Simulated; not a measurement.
Born–Oppenheimer molecular dynamics of C3H7NS (12 atoms, charge 0, multiplicity 1). It starts from a relaxed structure.

The calculation used UKS B3LYP-D4/STO-3G.

```yaml
ensemble: NVT, Nosé–Hoover chain
time_step: 2 fs
steps_asked: 120
set_temperature: 1000 K
thermostat: time constant 100 fs, chain length 3 (defaults)
seed: 285851
```

First frame:

```xyz
12
Properties=species:S:1:pos:R:3
C -1.137 0.441 0.718
C 0.154 0.114 -0.075
N 1.335 0.033 0.841
C 0.084 -0.915 -1.203
S 0.318 0.791 -1.785
H -1.295 -0.316 1.503
H -1.057 1.429 1.200
H -2.009 0.449 0.047
H 2.188 -0.073 0.221
H 1.454 1.002 1.256
H -0.886 -1.397 -1.391
H 0.930 -1.612 -1.297
```

Q: What does the run give?

A: All steps were run.

```yaml
steps_done: 120
time_covered: 240 fs
mean_temperature_over_the_second_half: 857 K
spread_of_the_potential_energy_over_the_second_half: 21.1 meV per atom
mean_potential_energy_of_the_second_half_above_the_start: 96.1 meV per atom
```

The conserved energy wandered by up to 33.3 meV per atom (net 19.4 meV per atom), which is poor conservation. The mean temperature of the second half is 14 % below the set value. A step of 2 fs is long for free X–H stretches (periods near 10 fs) and can bias their spread and the temperature. A run of 0.24 ps of so small a system gives no equilibrium averages. Limits of this set-up: minimal basis.

Q: What happens to the structure?

A: The same pairs are bonded in the first frame and the last. Pairs count as bonded within 1.25 times the sum of covalent radii (0.12 Å more for H–H). Another seed would give other details.

Q: How do temperature and energy run in time?

A: 
```json
{"time (fs)": "0.0", "T (K)": "1000", "potential energy less start (eV)": "0.000", "conserved less start (meV/atom)": "0.00"}
{"time (fs)": "8.0", "T (K)": "586", "potential energy less start (eV)": "0.648", "conserved less start (meV/atom)": "9.32"}
{"time (fs)": "16.0", "T (K)": "450", "potential energy less start (eV)": "0.891", "conserved less start (meV/atom)": "14.46"}
{"time (fs)": "24.0", "T (K)": "283", "potential energy less start (eV)": "1.132", "conserved less start (meV/atom)": "15.96"}
{"time (fs)": "32.0", "T (K)": "458", "potential energy less start (eV)": "0.849", "conserved less start (meV/atom)": "10.40"}
{"time (fs)": "40.0", "T (K)": "686", "potential energy less start (eV)": "0.498", "conserved less start (meV/atom)": "4.20"}
{"time (fs)": "48.0", "T (K)": "525", "potential energy less start (eV)": "0.796", "conserved less start (meV/atom)": "9.68"}
{"time (fs)": "56.0", "T (K)": "721", "potential energy less start (eV)": "0.691", "conserved less start (meV/atom)": "19.05"}
{"time (fs)": "64.0", "T (K)": "531", "potential energy less start (eV)": "0.934", "conserved less start (meV/atom)": "15.38"}
{"time (fs)": "72.0", "T (K)": "676", "potential energy less start (eV)": "0.741", "conserved less start (meV/atom)": "11.31"}
{"time (fs)": "80.0", "T (K)": "764", "potential energy less start (eV)": "0.674", "conserved less start (meV/atom)": "11.10"}
{"time (fs)": "88.0", "T (K)": "516", "potential energy less start (eV)": "0.935", "conserved less start (meV/atom)": "2.97"}
{"time (fs)": "96.0", "T (K)": "444", "potential energy less start (eV)": "1.313", "conserved less start (meV/atom)": "23.27"}
{"time (fs)": "104.0", "T (K)": "519", "potential energy less start (eV)": "1.248", "conserved less start (meV/atom)": "22.02"}
{"time (fs)": "112.0", "T (K)": "967", "potential energy less start (eV)": "0.485", "conserved less start (meV/atom)": "2.07"}
{"time (fs)": "120.0", "T (K)": "996", "potential energy less start (eV)": "0.642", "conserved less start (meV/atom)": "12.92"}
{"time (fs)": "128.0", "T (K)": "707", "potential energy less start (eV)": "1.053", "conserved less start (meV/atom)": "11.54"}
{"time (fs)": "136.0", "T (K)": "713", "potential energy less start (eV)": "1.183", "conserved less start (meV/atom)": "19.26"}
{"time (fs)": "144.0", "T (K)": "594", "potential energy less start (eV)": "1.409", "conserved less start (meV/atom)": "22.01"}
{"time (fs)": "152.0", "T (K)": "805", "potential energy less start (eV)": "1.005", "conserved less start (meV/atom)": "8.56"}
{"time (fs)": "160.0", "T (K)": "819", "potential energy less start (eV)": "0.963", "conserved less start (meV/atom)": "4.00"}
{"time (fs)": "168.0", "T (K)": "835", "potential energy less start (eV)": "1.149", "conserved less start (meV/atom)": "18.49"}
{"time (fs)": "176.0", "T (K)": "777", "potential energy less start (eV)": "1.305", "conserved less start (meV/atom)": "22.63"}
{"time (fs)": "184.0", "T (K)": "1017", "potential energy less start (eV)": "1.003", "conserved less start (meV/atom)": "20.20"}
{"time (fs)": "192.0", "T (K)": "1086", "potential energy less start (eV)": "0.956", "conserved less start (meV/atom)": "21.47"}
{"time (fs)": "200.0", "T (K)": "982", "potential energy less start (eV)": "1.001", "conserved less start (meV/atom)": "11.95"}
{"time (fs)": "208.0", "T (K)": "598", "potential energy less start (eV)": "1.770", "conserved less start (meV/atom)": "33.01"}
{"time (fs)": "216.0", "T (K)": "777", "potential energy less start (eV)": "1.362", "conserved less start (meV/atom)": "16.70"}
{"time (fs)": "224.0", "T (K)": "898", "potential energy less start (eV)": "1.367", "conserved less start (meV/atom)": "27.84"}
{"time (fs)": "232.0", "T (K)": "896", "potential energy less start (eV)": "1.380", "conserved less start (meV/atom)": "26.43"}
{"time (fs)": "240.0", "T (K)": "1143", "potential energy less start (eV)": "1.008", "conserved less start (meV/atom)": "19.37"}
```

Time of the run: 5.4 min on 1 CPU thread of a shared host.
